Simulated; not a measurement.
## 1T (CdI2-type) CdI2

Level of theory: r²SCAN+SOC (plane waves, PAW).

Numerical settings: plane-wave cutoff 560 eV, 12×12×6 k mesh (along the axes of the cell as run), Fermi–Dirac smearing 0.01 eV, PAW data made under PBE.

Cell (measured lattice):

```xyz
3
Lattice="2.1220 -3.6754 0.0000 -4.2440 0.0000 0.0000 0.0000 0.0000 6.8590" Properties=species:S:1:pos:R:3 pbc="T T T"
Cd     0.0000     0.0000     0.0000
I     -2.1220    -1.2251     1.7093
I      0.0000    -2.4503     5.1497
```

- band gap: 2.50 eV (indirect)
- smallest direct gap on the k points sampled: 2.95 eV

Note: cell and atoms aren't relaxed at this level (largest force component 0.06 eV/Å, pressure 1.2 GPa).

Computed values are for the static lattice.
